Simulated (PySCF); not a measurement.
dihydrogen (H$_{2}$), singlet, at the geometry of the source list.

The PySCF input:
```python
from pyscf import gto, scf, dft, tdscf

mol = gto.Mole()
mol.atom = '''
    H     0.00000000    0.00000000    0.36858300
    H     0.00000000    0.00000000   -0.36858300
'''
mol.basis = '6-31+g*'
mol.verbose = 3
mol.build()

mf = dft.RKS(mol)
mf.xc = 'b3lyp'
mf.kernel()
td = mf.TDDFT()
td.nstates = 5
td.kernel()
td.analyze()
```

Predict the number of basis functions from B3LYP/6-31+G*, TDDFT (PySCF).

4
